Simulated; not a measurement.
Results of r²SCAN (PAW) for solid ammonia.

Run with plane-wave cutoff 560 eV, 8×8×8 k mesh, Fermi–Dirac smearing 0.01 eV, scalar-relativistic PAW data made under PBE.

Computed at the level's own relaxed cell.

Problem. Estimate the volume per atom, bulk modulus B0, lattice parameter a and band gap that the calculation returns.

Solution. 
volume per atom: 7.85 Å³/atom
bulk modulus B0: 7.63 GPa
lattice parameter a: 5.010 Å
band gap: 4.97 eV (direct)

Note: the cell comes from a level without a dispersion term, which matters for the spacing of layers, chains or molecules; the bulk modulus comes from volumes at which shape and atoms were relaxed.

Cost on a shared machine: around 23 core-minutes (rough).
